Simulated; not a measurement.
in.yaml

```yaml
crystal:
  periodic: [false, false, false]
  atoms:
    - {symbol: Si, position_ang: [0.000000, 0.000000, 0.000000]}
    - {symbol: F, position_ang: [0.000000, 0.000000, 2.926000]}
basis:
  gaussian: {orbitals: 6-31G}
total_charge: 1
magnetization: {spin_polarized: false, initial_magnetization: 2}
correlation: {method: sc_nevpt2, electrons: outside_noble_gas, active_space: {window: {electrons: 4, orbitals: 4}, states: [{multiplicity: 3, weights: [1, 1]}], root: 2}}
```

```sh
$ dft run in.yaml --threads 1 --pin off --events-out ev --progress --plain --max-ram 2393MiB
```

(1) One thing in this input was set wrong on purpose, beside settings that are merely unusual. What is the gravest fault, and what does the program do?

Results:

(1) Root beyond the states. How the run ends: refused.
```
Error: the active space averages no state 2, counted from zero
```

Run time: the calculation behind this (2 atoms in its input) lasted 0.03 s of wall time on one thread of Arm Neoverse V2. The host was shared with other jobs. The program was a development build.
